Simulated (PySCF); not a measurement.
# C2H4NS− (SMILES [H]/N=C\C[S-]) at B3LYP/def2-SVP

What is the vertical singlet–triplet gap of C2H4NS− at B3LYP/def2-SVP? The job is set up through a Python script.

The results are computed with PySCF 2.14.0.

## 1. The structure to begin with

C2H4NS− has 8 atoms, charge -1, and is taken as a singlet. SMILES: `[H]/N=C\C[S-]`. Geometry: relaxed at GFN2-xTB. This is one conformer, not always the lowest.

Bond lengths: N1–C2 1.277 Å, C2–C3 1.472 Å, C3–S4 1.819 Å, N1–H5 1.025 Å, C2–H6 1.087 Å, C3–H7 1.096 Å, C3–H8 1.097 Å. Angles: N1–C2–C3 129.0°, C2–C3–S4 96.8°, N1–C2–H6 115.7°, C3–C2–H6 115.0°, C2–N1–H5 111.9°, C2–C3–H7 114.3°, C2–C3–H8 113.5°, S4–C3–H7 110.4°, S4–C3–H8 110.8°, H7–C3–H8 110.2°.

## 2. A single-point energy at B3LYP/def2-SVP

File job.py:

```python
from pyscf import gto, dft

system = gto.M(
    atom='''
N     -0.126350     1.637600    -0.346900
C     -0.042310     0.600290     0.393890
C      0.256120    -0.789980     0.012520
S     -1.450650    -1.411140     0.104050
H      0.109680     1.431140    -1.322410
H     -0.296530     0.745830     1.441130
H      0.896890    -1.325360     0.722690
H      0.653160    -0.888380    -1.004960
''',
    charge=-1,
    basis='def2-svp',
    verbose=3,
    max_memory=1860,
    spin=0,
)

calc0 = dft.RKS(system, xc='b3lyp')
calc0.conv_tol = 1e-10
calc0.grids.level = 6
calc0.kernel()
if not calc0.converged:
    calc0 = calc0.newton().run(calc0.mo_coeff, calc0.mo_occ)

e_final = calc0.e_tot
print('E(%s) = %.9f' % ('B3LYP', e_final))
```

Launch:

```bash
$ OMP_NUM_THREADS=1 python job.py
```

Output:

```text
converged SCF energy = -531.342925241324
E(B3LYP) = -531.342925241
```

Wall time 23 s (1 thread of Intel Xeon Platinum 8259CL at 2.50GHz (Skylake/Cascade Lake), shared host); peak memory 0.41 GiB.

## 3. The triplet

File input.py:

```python
from pyscf import gto, dft

mol = gto.M(
    atom='''
N     -0.238767     3.094616    -0.655546
C     -0.079954     1.134384     0.744344
C      0.483997    -1.492846     0.023659
S     -2.741331    -2.666668     0.196626
H      0.207265     2.704463    -2.498993
H     -0.560360     1.409414     2.723341
H      1.694876    -2.504567     1.365686
H      1.234294    -1.678795    -1.899099
''',
    basis='def2-svp',
    unit='bohr',
    charge=-1,
    spin=2,
    max_memory=1860,
    verbose=4,
)

ks = dft.UKS(mol)
ks.xc = 'b3lyp'
ks.grids.level = 6
ks.conv_tol = 1e-10
ks.kernel()
if not ks.converged:
    ks = ks.newton().run(ks.mo_coeff, ks.mo_occ)

e_tot = ks.e_tot
print('Final energy', e_tot)
```

Launch:

```bash
$ OMP_NUM_THREADS=1 python input.py
```

Output:

```text
PySCF version 2.14.0

[... 63 lines left out ...]
[... the frontier-level lines of each cycle are left out ...]
[... 11 lines left out ...]
[... 11 lines left out ...]
[... 11 lines left out ...]
[... 11 lines left out ...]
[... 11 lines left out ...]
[... 11 lines left out ...]
[... 5 lines left out ...]

cycle= 15 E= -531.214014307085  delta_E= -5.29e-08  |g|= 5.97e-05  |ddm|= 0.00127


cycle= 16 E= -531.214014314371  delta_E= -7.29e-09  |g|= 2.35e-05  |ddm|= 0.000811


cycle= 17 E= -531.214014315027  delta_E= -6.56e-10  |g|= 8.33e-06  |ddm|= 0.000222


cycle= 18 E= -531.214014315224  delta_E= -1.97e-10  |g|= 3.16e-06  |ddm|= 0.000186


cycle= 19 E= -531.214014315252  delta_E= -2.84e-11  |g|= 1.69e-06  |ddm|= 5.26e-05


Extra cycle  E= -531.214014315266  delta_E= -1.34e-11  |g|= 1.57e-06  |ddm|= 2.26e-05
converged SCF energy = -531.214014315266  <S^2> = 2.0061493  2S+1 = 3.0040967
Final energy -531.2140143152656
```

Wall time 59 s (1 thread of Intel Xeon Platinum 8259CL at 2.50GHz (Skylake/Cascade Lake), shared host); peak memory 0.43 GiB.

## 4. Summary of results

At B3LYP/def2-SVP:

```
                                                      quantity          value
                                         singlet: total energy  -531.34293 Eh
                                          singlet: HOMO energy        0.96 eV
                                          singlet: LUMO energy        5.62 eV
singlet: HOMO–LUMO gap (to an unbound level, set by the basis)        4.66 eV
                                         triplet: total energy  -531.21401 Eh
                   triplet: HOMO energy (highest over α and β)        4.15 eV
                                                 triplet: ⟨S²⟩          2.006
              vertical energy of the triplet above the singlet       3.508 eV
```

In words: At this shape the triplet lies 3.51 eV (338 kJ/mol) above the singlet. For an anion a state so high probably lies above electron detachment. Mulliken charges (singlet) run from -0.67 on S4 to +0.07 on C3; they depend strongly on the basis. The HOMO (singlet) lies at positive energy, 0.96 eV; only total energies tell whether the electron is bound. The HOMO (triplet) lies at positive energy, 4.15 eV; only total energies tell whether the electron is bound.
